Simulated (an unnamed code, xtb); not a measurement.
Noncovalent pair: H2S (SMILES S) (first 3 atoms) with H2S (SMILES S); geometry from B3LYP-D3(BJ)/def2-TZVP.
(charge 0, multiplicity 1):
```xyz
6

S     -0.532    -0.170    -0.047
H      0.136     0.982    -0.224
H      0.512    -0.910    -0.455
S      1.088    -0.445     3.656
H      0.434    -0.354     2.481
H      0.007    -0.923     4.293
```

Monomers are frozen at their geometry in the pair; levels with a basis set take the counterpoise correction.

Cores are frozen in the correlated methods.

Codes used: the unnamed code with Gaussian orbitals; xtb for the GFN methods. Values without a source in brackets are computed.

Task: One of these levels gives -1.56 kcal/mol for the interaction energy. Which?
A) GFN-FF
B) wB97X-V/def2-TZVPPD
C) HF/aug-cc-pV(D+d)Z
D) SCS-MP2/aug-cc-pV(T+d)Z

Result: B, wB97X-V/def2-TZVPPD. The others give -2.25 (GFN-FF), 0.28 (HF/aug-cc-pV(D+d)Z), -1.20 (SCS-MP2/aug-cc-pV(T+d)Z)
